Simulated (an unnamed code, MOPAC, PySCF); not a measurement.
Dimer: HCl (SMILES Cl) (first 2 atoms) with H2S (SMILES S); geometry from B3LYP-D3(BJ)/def2-TZVP, rigid monomers moved along the line of their centres of mass till H2···S3 is 2.75 Å.
(charge 0, multiplicity 1):
```xyz
5

Cl     0.5536     0.1862    -0.6266
H      0.4726     0.3489     0.6605
S      0.2526     0.4474     3.3957
H     -0.8786    -0.2769     3.3729
H      1.0226    -0.6440     3.5390
```

Monomers are frozen at their geometry in the pair; levels with a basis set take the counterpoise correction. Rows marked so take none.

Cores are frozen in the correlated methods. CBS(a, b) extrapolates the correlation energy as X⁻³ and adds the Hartree–Fock energy of set b. Rows in 3-21G, 6-31G*, STO-3G carry no dispersion term and start afresh at each structure (6-31G* with six Cartesian d functions). MP2/6-31G* freezes PySCF's default core. The state that PM6 reach isn't checked.

The values were computed with the unnamed code with Gaussian orbitals; MOPAC for PM6 (differences of heats of formation); PySCF for 3-21G rows, 6-31G* rows, STO-3G rows, the dispersion terms. Values without a source in brackets are computed.

| level | interaction energy (meV) |
|---|---|
| PM6 | -69.0 |
| HF/STO-3G (no counterpoise) | -107.2 |
| HF/6-31G* (no counterpoise) | -90.4 |
| B3LYP/3-21G (no counterpoise) | -193.8 |
| B3LYP-D4/def2-TZVPPD | -149.6 |
| MP2/6-31G* | -107.1 |
| MP2/aug-cc-pV(D+d)Z | -132.5 |
| CCSD(T)/aug-cc-pV(D+d)Z | … |
| MP2/CBS(aug-cc-pV(T+d)Z, aug-cc-pV(Q+d)Z) + ΔCCSD(T)/aug-cc-pV(T+d)Z | … |

Q: What belongs in the gaps?

A: 
- CCSD(T)/aug-cc-pV(D+d)Z, interaction energy (meV): -118.1
- MP2/CBS(aug-cc-pV(T+d)Z, aug-cc-pV(Q+d)Z) + ΔCCSD(T)/aug-cc-pV(T+d)Z, interaction energy (meV): -135.6
